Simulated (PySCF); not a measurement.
Geometries of 3 isomers of C3H4F2, from PySCF 2.14.0, PBE0-D3(BJ)/def2-SVP geometry optimisation, gas phase. One conformer each, no zero-point energy, no frequencies.

Question: Which is lowest in electronic energy at this level?
A.
```xyz
9
angstrom
C      1.045    0.375    0.871
C      0.373    0.275   -0.267
F      0.810    0.815   -1.408
C     -0.933   -0.421   -0.481
F     -1.386   -0.978    0.676
H      0.636   -0.086    1.769
H      1.995    0.910    0.914
H     -0.807   -1.206   -1.249
H     -1.675    0.303   -0.863
```
B.
```xyz
9
angstrom
C     -1.134    0.023   -0.107
C      0.274    0.438    0.081
F      0.458    1.749    0.274
C      1.351   -0.348    0.075
F      1.242   -1.664   -0.112
H     -1.735    0.288    0.778
H     -1.193   -1.060   -0.268
H     -1.574    0.540   -0.974
H      2.371    0.016    0.219
```
C.
```xyz
9
angstrom
C      1.197    0.731   -0.091
C      0.423   -0.337   -0.266
C     -0.988   -0.419    0.219
F     -1.410    0.767    0.707
F     -1.808   -0.768   -0.803
H      2.226    0.752   -0.456
H      0.819    1.618    0.424
H      0.786   -1.235   -0.776
H     -1.112   -1.177    1.016
```

Answer: C. That is `C=CC(F)F`, 3.7 kcal/mol below the next.

```tsv
SMILES	atoms numbered as above	E (Eh)	relative (kcal/mol)	relative (kJ/mol)	dipole (D)
C=CC(F)F	[CH2:1]=[CH:2][CH:3]([F:4])[F:5]	-315.81608	0.0	0.0	1.99
C/C(F)=C\F	[CH3:1]/[C:2]([F:3])=[CH:4]\[F:5]	-315.81015	3.7	15.6	0.65
C=C(F)CF	[CH2:1]=[C:2]([F:3])[CH2:4][F:5]	-315.80763	5.3	22.2	0.45
```

As drawn, the lowest has two fluorines on one carbon, which the highest lacks.

Cost: 3 timed runs behind this (PBE0-D3(BJ)/def2-SVP geometry optimisation; inputs of 9 atoms) took 16 to 24 s of wall time each, on one thread of Arm Neoverse V1 or Intel Xeon 6975P-C. The hosts were shared with other jobs, which can slow a run.
